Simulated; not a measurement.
Reaction (substitution at a C–O bond): `O=CCOCF` + `C=C(O)S` → `C=C(O)SCF` + `O=CCO`

Calculated with an electronic-structure code (gas phase, PBE0-D4/def2-TZVP geometries, no zero-point term in ΔE). CBS: MP2 limit from def2 TZ/QZ plus the TZ coupled-cluster correction, frozen cores. One conformer a species, not always the lowest.

```
             level  ΔE (kJ/mol)
   CCSD/def2-TZVPP        -11.4
CCSD(T)/def2-TZVPP        -14.6
      HF/CBS(def2)          1.7
     MP2/CBS(def2)        -26.3
```

Question: What does CCSD(T)/CBS give? (Best estimate.)

Answer: the program gave: -20.2 kJ/mol. The listed levels differ from it by 8.8, 5.6, 21.9, -6.1 kJ/mol.

Largest T1 diagnostic among the species: 0.014.

From PBE to PBE0 (25 % exact exchange), in def2-TZVPP and without D4, ΔE moves by +4.1 kJ/mol. In def2-TZVPP, CCSD(T) changes the Hartree–Fock value by −16.4 kJ/mol (the triples alone add −3.2 kJ/mol) and MP2 changes it by −22.6 kJ/mol.

CCSD(T)/CBS has its own doubt, a few kJ/mol and more with outer-core shells, so smaller differences from it don't rank the levels.

Wall-clock times of runs on species here (8 to 11 atoms): PBE0-D4/def2-TZVPP single point (4 runs), 1.9 to 2.9 s each; CCSD(T)/def2-TZVPP single point (4 runs), 51 s to 3.9 min each. They ran on 2 to 4 threads of various Arm Neoverse and Intel Xeon processors. The hosts were shared, and the program was a development build.
